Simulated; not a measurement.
BGe, quartet: vertical spin and charge gaps

Geometry (PBE0/def2-TZVP stationary point for this spin):

```xyz
2

Ge    0.0000    0.0000    0.0000
B     0.0000    0.0000    1.9774
```

Basis cc-pVTZ. Only valence electrons are correlated (noble-gas cores and the filled d shells of p-block atoms frozen). Prefix R: restricted or restricted open-shell reference; prefix U: unrestricted. Active spaces: valence = (7e, 8o) chosen from the atoms' valence shells. No spin–orbit coupling is included, and no scalar relativity.

Gaps are energies of the second state less the first, at fixed atoms, for a selection of the levels run; each method lands on the state that its own search finds for that charge and spin.

For open shells CISD is restricted-active-space CI with the open shells as a complete middle space.

Task: PBE gives 10.433 eV for removing an electron, to the quintet. Estimate what UCCSDT(Q) gives in cc-pVTZ.

Result: UCCSDT(Q) in cc-pVTZ gives 10.316 eV, so against it PBE is off by 0.117 eV, of which a good part can be the reference's own basis and frozen-core error.

```csv
level,gap (eV),error (meV)
UHF,9.059,-1257
UMP2,9.976,-340
CISD,10.073,-243
UCCSD,10.215,-101
UCCSD(T),10.293,-23
BCCD(T),10.309,-7
UCCSDT,10.308,-8
CASSCF (valence space),9.129,-1187
NEVPT2 (valence space),10.102,-214
MRCISD (valence space),10.208,-108
MRCISD+Q (valence space),10.322,6
r2SCAN,10.249,-67
PBE0,10.393,77
B3LYP,10.657,341
wB97M-V,10.589,273
B2PLYP,10.431,115
RPA-PBE,10.615,299
```

Functionals correlate the shells that the reference freezes, so part of their error here is the reference's.

Full CI isn't at hand for all of this; UCCSDT(Q) serves as the reference, and is uncertain by the last step of the cluster series or more. The frozen core follows each run's orbitals, which can shift R against U totals by a few meV for light atoms and by up to 0.1 eV past Ca.

Time and hardware: 91 timed runs behind this (inputs of 2 atoms) took 0.66 to 83 s of wall time each (median 6.5 s), on one thread of Arm Neoverse V2. For example: PBE/cc-pVTZ (5 runs), 1.2 to 14 s each; B2PLYP/cc-pVTZ (5 runs), 2.3 to 13 s each; r2SCAN/cc-pVTZ (5 runs), 3.6 to 27 s each; BCCD(T)/cc-pVTZ (4 runs), 4.1 to 26 s each; CCSD(T)/cc-pVTZ (10 runs), 3.8 to 50 s each; CCSDT(Q)/cc-pVTZ (10 runs), 24 to 83 s each. Each time covers all that its run computed. The hosts were shared with other jobs. The program was a development build.
